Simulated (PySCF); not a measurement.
hydrogen fluoride (FH), SMILES F. Heavy atoms are numbered as in [FH:1]. Hydrogens are named by the atom that carries them.

The structure is a stationary point at B3LYP-D3(BJ)/def2-TZVPD.

All values below come from PySCF with CAM-B3LYP/def2-TZVPD.

Mulliken values depend strongly on the basis, most of all with diffuse functions as here. ESP charges are fitted to the potential on shells at 1.4 to 2.0 van der Waals radii. Atomic charges (e), one atom of each kind:

```tsv
atom	IAO	meta-Löwdin	ESP fit	Mulliken
F1 (FH)	-0.47	-0.44	-0.43	-0.39
H on F1	0.47	0.44	0.43	0.39
```
